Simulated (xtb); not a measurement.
xtb input:

```bash
xtb mol.xyz --gfn 2 --sp --chrg 0 --uhf 2
```
mol.xyz:
```
5

C     -0.00768397     0.00047609     0.45577993
H     -0.02591434     0.00160561     1.53712694
Cl     0.01488659     1.69164517    -0.08530085
Cl     1.45955078    -0.85759891    -0.05828251
Cl    -1.47020100    -0.83430874    -0.10769937
```

Problem. What final total energy does it print?

Solution. -16.08173 Eh (GFN2-xTB).
